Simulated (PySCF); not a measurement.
## A series of derivatives of ethane

Parent skeleton `[CH3:1][CH3:2]`; one hydrogen on atom 1 is replaced by X. Hydrogens on one atom are averaged.

- NMR shieldings at PBE0/pcSseg-1/GIAO
- structure optimised with GFN2-xTB
- program: PySCF 2.14
- no solvent, relativity neglected, rapidly exchanging positions averaged, one conformer

References, each an isolated molecule treated in the same way: 13C and 1H vs TMS.

Parent (X = H): C1 9.5, C2 9.5, H(C1) 0.98, H(C2) 0.98 ppm. Effects are Δδ = δ(X) − δ(H), positive for deshielding.

Known members:
```csv
X,C1,C2,H(C1),H(C2)
CH2Cl,+22.7,+4.7,+0.76,+0.00
CH2NH2,+21.1,+4.5,+0.51,+0.01
```

Four more derivatives gave (Δδ, ppm):
```tsv
compound	C1	C2	H(C1)	H(C2)
1	+25.3	+12.6	+1.66	+0.25
2	+19.6	+13.9	+1.91	+0.32
3	+33.4	+16.1	+1.79	+0.02
4	+27.0	+8.1	+1.09	+0.14
```

**Question.** Their substituents are 2-thienyl, 4-pyridyl, NH2, isopropenyl. Which is which?

**Answer.** 1: X = 4-pyridyl (CCc1ccncc1); 2: X = 2-thienyl (CCc1cccs1); 3: X = NH2 (CCN); 4: X = isopropenyl (C=C(C)CC).

Run times: 7 timed runs behind this (PBE0/pcSseg-1 NMR shielding; inputs of 8 to 17 atoms) took 2.7 to 51 s of wall time each (median 6.9 s), on one thread (processor not recorded).
